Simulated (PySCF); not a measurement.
Geometries of 3 isomers of C2H3NS, from PBE0-D3(BJ)/def2-SVP geometry optimisation, gas phase (PySCF). One conformer each, no zero-point energy, no frequencies.

Question: Which isomer lies lowest at this level?
A.
```xyz
7
angstrom
C     -0.995   -0.045    0.130
N      0.402    0.027    0.128
C      1.581    0.074    0.127
S      3.167    0.139    0.124
H     -1.361   -0.543   -0.783
H     -1.439    0.963    0.173
H     -1.356   -0.616    1.001
```
B.
```xyz
7
angstrom
N      1.813   -1.435   -0.155
C      0.766   -0.946   -0.097
C     -0.537   -0.307   -0.003
S     -0.536    1.438   -0.531
H     -1.243   -0.818   -0.675
H     -0.928   -0.408    1.021
H      0.275    1.882    0.454
```
C.
```xyz
7
angstrom
C     -0.972    0.002    0.103
S      0.413   -1.164    0.252
C      1.711   -0.087    0.181
N      2.629    0.626    0.136
H     -0.938    0.525   -0.862
H     -1.876   -0.619    0.154
H     -0.969    0.717    0.935
```

Answer: A. That is methylisothiocyanate, `CN=C=S`, 12.1 kcal/mol below the next.

| SMILES | atoms numbered as above | E (Eh) | relative (kcal/mol) | relative (kJ/mol) | dipole (D) |
| --- | --- | --- | --- | --- | --- |
| CN=C=S | [CH3:1][N:2]=[C:3]=[S:4] | -530.43515 | 0.0 | 0.0 | 3.93 |
| N#CCS | [N:1]#[C:2][CH2:3][SH:4] | -530.41593 | 12.1 | 50.5 | 3.12 |
| CSC#N | [CH3:1][S:2][C:3]#[N:4] | -530.41195 | 14.6 | 60.9 | 4.08 |

As drawn, the lowest has cumulated double bonds, a C=N bond and a C=S bond, which the highest lacks; the highest has a C≡N group, which the lowest lacks.

Cost: 3 timed runs behind this (PBE0-D3(BJ)/def2-SVP geometry optimisation; inputs of 7 atoms) took 7.5 to 22 s of wall time each, on one thread of Intel Xeon Platinum 8375C (where recorded). Some hosts were shared with other jobs, which can slow a run.
